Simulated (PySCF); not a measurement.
A species of formula C4H6O2 has this rotational fingerprint, computed with PBE0-D3(BJ)/def2-SVP geometry optimisation, gas phase in PySCF:

- Rotational constants: A = 6744, B = 2504, C = 1868 MHz
- Dipole components: |μa| = 0.69 D, |μb| = 0.75 D, |μc| = 0.00 D
- Inertial defect: -6.20 u·Å²
- κ: -0.74

Question: Which candidate fits, each taken in the one conformer that was computed?
A. `[CH3:1][CH2:2][C:3](=[O:4])[CH:5]=[O:6]` with C1–C2–C3–O4 1°, C2–C3–C5–O6 0°
B. `[CH3:1][CH2:2][O:3][CH:4]=[C:5]=[O:6]` with C1–C2–O3–C4 180°, C2–O3–C4–C5 3°
C. `[CH3:1]/[CH:2]=[CH:3]/[C:4](=[O:5])[OH:6]` with C2–C3–C4–O5 180°, C3–C4–O6–H 180° (trans-2-butenoic acid)
D. `[O:1]=[C:2]1[CH2:3][CH2:4][CH2:5][O:6]1` with O1–C2–C3–C4 -163°, C2–C3–C4–C5 -29°, C3–C4–C5–O6 31°, C4–C5–O6–C2 -22° (gamma-butyrolactone)
E. `[CH2:1]=[CH:2][C:3](=[O:4])[O:5][CH3:6]` with C1–C2–C3–O4 -1°, C2–C3–O5–C6 180°
F. `[O:1]=[C:2]([OH:3])[CH:4]1[CH2:5][CH2:6]1` with O1–C2–O3–H 0°, O1–C2–C4–C5 -146°

Answer: A. It is CCC(=O)C=O, an asymmetric top, point group Cs. The candidates at the same level (rigid rotor, commonest isotopes):

```tsv
SMILES	A (MHz)	B (MHz)	C (MHz)	μa (D)	μb (D)	μc (D)	Δ (u·Å²)	point group	rotor
C/C=C/C(=O)O	9980	1939	1640	2.19	1.54	0.00	-3.13	Cs	near-prolate asymmetric top
CCOC=C=O	10014	1878	1614	1.17	0.02	0.04	-6.43	near Cs	near-prolate asymmetric top
O=C(O)C1CC1	7542	2791	2421	1.59	1.20	0.00	-39.32	Cs	asymmetric top
C=CC(=O)OC	10398	2339	1933	0.16	1.47	0.01	-3.21	near Cs	near-prolate asymmetric top
CCC(=O)C=O	6744	2504	1868	0.69	0.75	0.00	-6.20	Cs	asymmetric top
O=C1CCCO1	7364	3615	2589	4.21	1.41	0.41	-13.20	C1	asymmetric top
```

`O=C(O)C1CC1` has C 30 % too high; `C/C=C/C(=O)O` has A 48 % too high; `CCOC=C=O` has A 48 % too high; `O=C1CCCO1` has B 44 % too high; `C=CC(=O)OC` has A 54 % too high. In the right answer the mirror of this Cs structure is the ab plane, so μc vanishes by symmetry (the 0.01 D computed is a residue). No structure here is proved a minimum.

Run times: 6 timed runs behind this (PBE0-D3(BJ)/def2-SVP geometry optimisation; inputs of 12 atoms) needed 36 to 67 s of wall time each (median 49 s), on one thread of Arm Neoverse N1 or Arm Neoverse V1 (where recorded). Some hosts were shared with other jobs.
